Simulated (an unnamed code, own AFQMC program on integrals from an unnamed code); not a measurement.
Two steps: the unnamed code writes the Fock matrix and Cholesky factors of the valence space, and afqmc projects on them the lowest state that overlaps trial and start.

```yaml
crystal:
  periodic: [false, false, false]
  atoms:
    - {symbol: C, position_ang: [-0.950902, -0.657023, 0.869085]}
    - {symbol: N, position_ang: [0.485417, -0.599060, 0.893022]}
    - {symbol: C, position_ang: [1.077220, -1.340885, 1.973565]}
    - {symbol: In, position_ang: [1.592023, 0.415987, -0.458762]}
    - {symbol: O, position_ang: [0.468811, 1.333126, -1.838782]}
    - {symbol: Si, position_ang: [-1.026692, 1.653641, -2.426924]}
    - {symbol: H, position_ang: [-1.397848, -0.252680, 1.800758]}
    - {symbol: H, position_ang: [-1.323165, -1.696659, 0.760364]}
    - {symbol: H, position_ang: [-1.362493, -0.074950, 0.030936]}
    - {symbol: H, position_ang: [2.176729, -1.270032, 1.958257]}
    - {symbol: H, position_ang: [0.739807, -0.974026, 2.965272]}
    - {symbol: H, position_ang: [0.818765, -2.419421, 1.930254]}
    - {symbol: H, position_ang: [3.279487, 0.590296, -0.569106]}
    - {symbol: H, position_ang: [-1.787027, 0.400149, -2.754504]}
    - {symbol: H, position_ang: [-1.863455, 2.429794, -1.450666]}
    - {symbol: H, position_ang: [-0.926696, 2.461743, -3.682778]}
basis:
  gaussian: {orbitals: def2-SVP}
magnetization: {spin_polarized: false}
correlation: {method: ccsd_t, electrons: outside_noble_gas, hamiltonian_folder: ham}
```

```sh
$ dft run in.yaml --threads 1 --pin off --events-out ev --progress --plain --max-ram 24576MiB --backend cuda --devices 0, --max-vram 18GiB
```

afqmc runs on the folder ham with

```
--method phaseless --trial cisd --walkers 1000 --populations 20 --least-time 60 --time-step 0.005 --steps-per-block 50 --equilibration-blocks 28 --max-blocks 4000 --target-error 0.00036 --factor-cut 1e-05 --seed 5402 --release-times 0.21,0.42,0.63,0.9 --release-step 0.03 --release-every 5 --taylor-order 6
```

Times are imaginary, in 1/Eh. The walk had a cap of 259 s. With eight or more populations the least sampling time is a fifth of least-time, and the error comes from their spread. Filled inner d shells are frozen with the cores. Core potentials past Kr, no spin–orbit coupling.

Log:

```
orbitals 132  electrons 18 18  factors 1155 of 1583
reference energy -688.78530923 Eh
CCSD correlation -0.87572915 Eh in 13 cycles, weight of the determinant in the CISD state 0.7373
energy of the start -689.661036 Eh
 block  time / (1/Eh)  mean weight  energy / Eh
     1     0.250  1.0006  -689.615232
     2     0.500  0.9996  -689.633701
     3     0.750  0.9993  -689.654420
     4     1.000  0.9992  -689.667012
     5     1.250  0.9994  -689.677911
    10     2.500  1.0007  -689.684133
    31     7.750  0.9997  -689.694779
    56    14.000  0.9993  -689.685424
    66    16.500  1.0004  -689.700838
    81    20.250  0.9987  -689.690264
   106    26.500  0.9997  -689.683063
   131    32.750  1.0006  -689.695664
   156    39.000  0.9983  -689.687126
   181    45.250  0.9992  -689.692988
   201    50.250  1.0009  -689.676040
   206    51.500  1.0004  -689.698132
error from the spread of 20 populations
released: time / (1/Eh)  energy / Eh  error  mean overlap
  0.21  -689.689571  0.000711  0.9939
  0.42  -689.689900  0.000983  0.9876
  0.63  -689.689156  0.000737  0.9870
  0.90  -689.689491  0.001300  0.9778
energy -689.689316 +/- 0.000701 Eh
(rows thinned)
```

The run passed its tests (sampling time, drift between the halves within three errors, error under three times the target), which doesn't prove that it has relaxed, ending at its cap on processor time.

Against this walk (error 19.1 meV) on the same determinant: CCSD(T) 113.6 meV higher. The error is statistical and leaves out the bias of the constraint. None of these is a sure reference here. Released to 0.90 1/Eh the energy moves by -5 ± 40 meV (both errors), within twice the noise.

Cautions: constraint bias not in the error; error above the target (19.1 against 9.8 meV); no spin-orbit coupling; inner d shell frozen.

The walk took 4.3 min on 1 × NVIDIA H100 80GB HBM3 with 2 threads of AMD EPYC 7R13 Processor (Zen 3) (shared host) (the card was shared). The log's last line is the phaseless energy.
